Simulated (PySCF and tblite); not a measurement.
The numbers below are computed, except where a source is named.
C5H8, numbered as in [CH:1]#[C:2][CH2:3][CH2:4][CH3:5].

Geometries PBE0-D3(BJ)/def2-SVP; weights from PBE0-D3(BJ)/def2-TZVP energies and GFN2-xTB thermal corrections, with symmetry numbers and mirror pairs. Conformers within 4 kcal/mol (GFN2-xTB free energy) were kept, 7 at most. Run with PySCF (density fitting) and tblite.

Torsions listed: C2–C3–C4–C5. Of a mirror pair one member is shown.

```csv
conformer,shape,symmetry,dipole D
1,-63°,C1 (pair),0.82
2,180°,Cs,0.90
```

(1) Which of these conformers is the most populated at 298.15 K, and with what share?

(2) Give the DFT energies and free energies relative to the lowest, and all weights.

(3) How does its share change from 250 K to 373.15 K?

## Answers

(1) Conformer 1, about 69 %. The lead over the next is within the error of the method.

(2) 
| conformer | shape | E(DFT) kcal/mol | G(298.15 K) kcal/mol | weight % |
| --- | --- | --- | --- | --- |
| 1 | -63° | 0.00 | 0.00 | 68.6 |
| 2 | 180° | 0.09 | 0.46 | 31.4 |

(3) From 69 % to 68 %; the mixing entropy goes from 2.18 to 2.18 cal/(mol K).

Time and hardware: the calculation behind this (13 atoms in its input) took 38 s of wall time on one thread of AMD EPYC 9R45. The host was shared with other jobs, which can slow a run.
